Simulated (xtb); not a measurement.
xtb input (GFN-FF):

```bash
xtb mol.xyz --gfnff --opt tight --chrg 0 --uhf 0
```
mol.xyz:
```
5

Si    -0.00000000     0.00000000    -0.00000000
F      0.90266225     0.93537042     0.87570553
F     -0.88062488    -0.89967856     0.93362490
F     -0.92886782     0.87391074    -0.91107724
F      0.90683044    -0.90960260    -0.89825319
```

Output:

```
           -------------------------------------------------
          |                Calculation Setup                |
           -------------------------------------------------

          ==================== Thresholds ====================
          CN  :   150.00000
          rep :   500.00000
          disp:  2500.00000
          HB1 :   250.00000
          HB2 :   450.00000

          Pauling EN used:
          Z : 9  EN :  3.98
          Z :14  EN :  1.90
          electric field strengths (au): 0.000

           -------------------------------------------------
          |           Force Field Initialization            |
           -------------------------------------------------

          distances ...
          ----------------------------------------
          generating topology and atomic info file ...
          pair mat ...
          computing topology distances matrix with Floyd-Warshall algo ...
          making topology EEQ charges ...
          #fragments for EEQ constrain: 1
          ----------------------------------------
          generating topology and atomic info file ...
          pair mat ...
          computing topology distances matrix with Floyd-Warshall algo ...
          making topology EEQ charges ...
          #fragments for EEQ constrain: 1
          rings ...
          # BATM   0
          # H in HB   0

  atom   neighbors  erfCN metchar sp-hybrid imet pi  qest     coordinates
    1  Si      4    3.50   0.00         3    0    0   0.734   -0.000000    0.000000   -0.000000
    2  F       1    0.98   0.00         0    0    0  -0.184    1.705784    1.767594    1.654844
    3  F       1    0.98   0.00         0    0    0  -0.184   -1.664140   -1.700146    1.764295
    4  F       1    0.98   0.00         0    0    0  -0.184   -1.755306    1.651452   -1.721686
    5  F       1    0.98   0.00         0    0    0  -0.184    1.713661   -1.718900   -1.697453

          #atoms :   5
          #bonds :   4
          #angl  :   6
          #tors  :   0
          #nmol  :   1
          #optfrag :   1
           -------------------------------------------------
          |                   G F N - F F                   |
          |          A general generic force-field          |
          |                  Version 1.0.3                  |
           -------------------------------------------------
          Number of HB bonds (bound hydrogen)     0
          Number of HB bonds (unbound hydrogen)   0
          Number of XB bonds                      0

 E+G (total)                   0 d,  0 h,  0 min,  0.000 sec
[...]
   *** GEOMETRY OPTIMIZATION CONVERGED AFTER 4 ITERATIONS ***

------------------------------------------------------------------------
 total energy gain   :        -0.0004147 Eh       -0.2602 kcal/mol
 total RMSD          :         0.0238083 a0        0.0126 Å
 total power (kW/mol):        -0.2722084 (step) -797.5319 (real)
------------------------------------------------------------------------

 ANCopt (total)                0 d,  0 h,  0 min,  0.001 sec
 optimizer setup                ...        0 min,  0.000 sec (  9.556%)
 model hessian                  ...        0 min,  0.000 sec ( 11.521%)
 ANC generation                 ...        0 min,  0.000 sec ( 10.623%)
 coordinate transformation      ...        0 min,  0.000 sec (  2.084%)
 single point calculation       ...        0 min,  0.000 sec ( 16.516%)
 optimization log               ...        0 min,  0.000 sec ( 12.031%)
 hessian update                 ...        0 min,  0.000 sec (  1.089%)
 rational function              ...        0 min,  0.000 sec ( 15.575%)

================
 final structure:
================
5
 xtb: 6.7.1
Si          -0.00000000129184       -0.00000000027579       -0.00000000016273
F            0.91077456652220        0.94377668825129        0.88357558666211
F           -0.88853914462745       -0.90776405990411        0.94201548294181
F           -0.93721564846066        0.88176466262973       -0.91926518388071
F            0.91498021785775       -0.91777729070112       -0.90632588556049

 Bond Distances (Angstroems)
 ---------------------------
Si1-F2=1.5814        Si1-F3=1.5814        Si1-F4=1.5814        Si1-F5=1.5814        F2-Si1=1.5814        F3-Si1=1.5814
F4-Si1=1.5814        F5-Si1=1.5814
 Si F  Rav=1.5814 sigma=0.0000  Rmin=1.5814  Rmax=1.5814     4

 selected bond angles (degree)
 --------------------
F3-Si1-F2=109.47               F4-Si1-F2=109.47               F4-Si1-F3=109.47               F5-Si1-F2=109.47
F5-Si1-F3=109.47               F5-Si1-F4=109.47

 selected dihedral angles (degree)
 ---------------------------------

           -------------------------------------------------
          |                Final Singlepoint                |
           -------------------------------------------------
         :::::::::::::::::::::::::::::::::::::::::::::::::::::
         ::                     SUMMARY                     ::
         :::::::::::::::::::::::::::::::::::::::::::::::::::::
         :: total energy              -0.423439833326 Eh    ::
         :: gradient norm              0.000129719813 Eh/a0 ::
         ::.................................................::
         :: bond energy               -0.373085212331 Eh    ::
         :: angle energy               0.010202680119 Eh    ::
         :: torsion energy             0.000000000000 Eh    ::
         :: repulsion energy           0.044663847866 Eh    ::
         :: electrostat energy        -0.103928465297 Eh    ::
         :: dispersion energy         -0.001292683684 Eh    ::
         :: HB energy                  0.000000000000 Eh    ::
         :: XB energy                  0.000000000000 Eh    ::
         :: bonded atm energy          0.000000000000 Eh    ::
         :: external energy            0.000000000000 Eh    ::
         :: add. restraining           0.000000000000 Eh    ::
         :: total charge              -0.000000000000 e     ::
         :::::::::::::::::::::::::::::::::::::::::::::::::::::

           -------------------------------------------------
          |                Property Printout                |
           -------------------------------------------------

molecular dipole:
                 x           y           z       tot (Debye)
 q only:        0.000      -0.000      -0.000       0.000
           -------------------------------------------------
          |                Geometry Summary                 |
           -------------------------------------------------

      molecular mass/u    :      104.0791113
   center of mass at/Å    :       -0.0000000      -0.0000000      -0.0000000
  moments of inertia/u·Å² :        0.1267032E+03   0.1267032E+03   0.1267032E+03
rotational constants/cm⁻¹ :        0.1330482E+00   0.1330482E+00   0.1330482E+00

 * 4 selected distances

     #   Z          #   Z                                           value/Å
     1  14 Si       2   9 F                                       1.5814332 (max)
     1  14 Si       3   9 F                                       1.5814332
     1  14 Si       4   9 F                                       1.5814332
     1  14 Si       5   9 F                                       1.5814332 (min)

 * 1 distinct bonds (by element types)

   Z      Z             #   av. dist./Å        max./Å        min./Å
   9 F   14 Si          4     1.5814332     1.5814332     1.5814332

optimized geometry written to: xtbopt.xyz

           -------------------------------------------------
          | TOTAL ENERGY               -0.423439833326 Eh   |
          | GRADIENT NORM               0.000129719813 Eh/α |
           -------------------------------------------------
########################################################################
[WARNING] Runtime exception occurred
-1- gfnff_setup: Could not read topology file.
########################################################################

------------------------------------------------------------------------
------------------------------------------------------------------------
Note: The following floating-point exceptions are signalling: IEEE_UNDERFLOW_FLAG IEEE_DENORMAL
normal termination of xtb
 total:
 SCF:
 ANC optimizer:
```
